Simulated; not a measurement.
Saddle point of C2H4ClF, closed shell (C₂H₄ClF (CC(F)Cl) → C₂H₃F (C=CF) + HCl; bonds formed: Cl1–H8; bonds broken: Cl1–C2, C5–H8), PBE0-D4/def2-TZVP structure:

Cl1  (-1.605, -0.860, 1.356)
C2  (-0.328, 0.163, -0.682)
F3  (-0.458, -0.760, -1.571)
H4  (-1.134, 0.888, -0.677)
C5  (0.797, 0.201, 0.139)
H6  (1.616, -0.459, -0.122)
H7  (1.040, 1.171, 0.558)
H8  (0.072, -0.345, 0.999)
(Å)

Energies are electronic, without zero-point energy. Barriers and step energies count from the start structure reached by relaxing down the imaginary mode; all methods use the PBE0-D4 structures, on which another method's saddle can fall below an end. Program: an electronic-structure code. Basis: def2-TZVPP, with def2-QZVPP for the basis limit. Cores are frozen in the correlated methods. B3LYP uses VWN-RPA correlation. Extrapolation: Hartree–Fock as exp(−7.88 √X), correlation as X^−2.97.

| method | barrier (kcal/mol) | step energy (kcal/mol) |
| --- | --- | --- |
| SPW92 | ? | 25.37 |
| PBE-D4 | ? | 20.14 |
| BLYP-D4 | 48.71 | 15.82 |
| r2SCAN-D4 | 53.05 | 21.49 |
| B97M-V | 54.95 | 20.12 |
| PBE0-D4 | 56.80 | 22.56 |
| B3LYP-D4 | 54.23 | 18.17 |
| r2SCAN0-D4 | 57.91 | 23.12 |
| BHLYP-D4 | 60.67 | 20.76 |
| CAM-B3LYP-D4 | 58.45 | 20.17 |
| wB97X-V | 61.43 | 23.05 |
| wB97M-V | 59.11 | 20.95 |
| B2PLYP | 57.51 | 18.89 |
| PBE-QIDH | 61.86 | 23.75 |
| RPA on PBE | 60.41 | 19.31 |
| HF | ? | 18.53 |
| MP2 | 63.15 | 21.12 |
| CCSD | 64.28 | 19.53 |
| CCSD(T) | 62.03 | 19.35 |

**Question.** Fill in the withheld barriers. (To be estimated.)

**Answer.** The calculation gives: PBE-D4 50.29; SPW92 50.05; HF 64.91 kcal/mol. Each is the energy of the saddle less that of the start structure, by the same method.

For comparison, the barrier by CCSD(T) at an estimated basis limit (MP2 extrapolated from triple and quadruple zeta, plus CCSD(T) − MP2 in triple zeta) is 60.78 kcal/mol.

No T1 diagnostic of these runs exceeds 0.023.

For scale, one of the runs: CCSD(T)/def2-TZVPP, 191 basis functions, launched by `dft run in.yaml --threads 2 --pin off --events-out ev --progress --plain --max-ram 4352MiB`. The run took 91 s on 2 CPU threads of an Arm Neoverse V1 (shared host), with 2.2 GiB of host memory at its peak.
